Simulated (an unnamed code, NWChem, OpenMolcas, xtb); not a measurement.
## Worked example: C3H7N → C2H3N + CH4

Species: C3H7N (cyclopropylamine) `NC1CC1`, singlet; C2H3N `C#CN`, singlet; CH4 (methane) `C`, singlet. 

Shapes, held fixed at every level: PBE0-D4/def2-TZVP. Flexible molecules stand in one conformer, not always the lowest. Programs: unnamed code, NWChem 7.3.0, OpenMolcas 26.06, xtb 6.7.1. A level may come from different programs for different species; with the same settings they agree closely. The zero-point and thermal change to 298 K, harmonic and unscaled (PBE0-D4/def2-TZVP), is -17.3 kJ/mol.

At CCSD(T)/CBS estimate; 1 Eh = 2625.50 kJ/mol:

| species | energy (Eh) |
| --- | --- |
| C3H7N | -173.034882 |
| C2H3N | -132.528926 |
| CH4 | -40.462061 |

Work out ΔH(298 K) of the reaction at this level.


1. Products less reactants: (-132.528926) + (-40.462061) − [(-173.034882)] = 0.043895 Eh = +115.2 kJ/mol.
2. With the thermal change: +115.2 + (-17.3) = +97.9 kJ/mol.

Other levels give +70.6 (HF/def2-TZVPP) to +153.7 kJ/mol (SPW92/def2-TZVPP). No measured value is set beside it here. The CBS estimate extrapolates MP2 from def2-TZVPP and def2-QZVPP and adds CCSD(T) − MP2 in the triple-zeta set, cores frozen.

The unnamed code was a development build.
